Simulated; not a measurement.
Basis-set series for `CC=C=C=CC`. Charge 0, multiplicity 1. The geometry is a stationary point of PBE0-D4/def2-TZVP. It is a higher conformer; a search finds a lower one.

```tsv
functional	basis	functions	energy (Eh)	HOMO (eV)	LUMO (eV)
PBE0-D4	def2-TZVPP	298	-233.16573	-6.35	-1.07
PBE0-D4	def2-QZVPP	582	-233.17833	-6.36	-1.09
ωB97M-V	def2-TZVPP	298	-233.32903	-8.35	0.92
ωB97M-V	def2-QZVPP	582	-233.34084	-8.36	0.88
```

Problem. Give the rows for def2-SVP. (Estimate.)

Solution. The calculation gave: 
| functional | basis | functions | energy (Eh) | HOMO (eV) | LUMO (eV) |
| --- | --- | --- | --- | --- | --- |
| PBE0-D4 | def2-SVP | 124 | -232.91363 | -6.31 | -0.98 |
| ωB97M-V | def2-SVP | 124 | -233.06318 | -8.30 | 1.05 |

Positive LUMOs are unbound and depend on the basis.

Results of the Gaussian-basis code of the program.

Wall-clock times of runs on this molecule (14 atoms): PBE0-D4/def2-SVP single point, 1.2 s; PBE0-D4/def2-TZVP vibrational analysis, 4.1 min. They ran on 4 threads of Arm Neoverse V1. The hosts were shared, so the times are rough. The program was a development build.
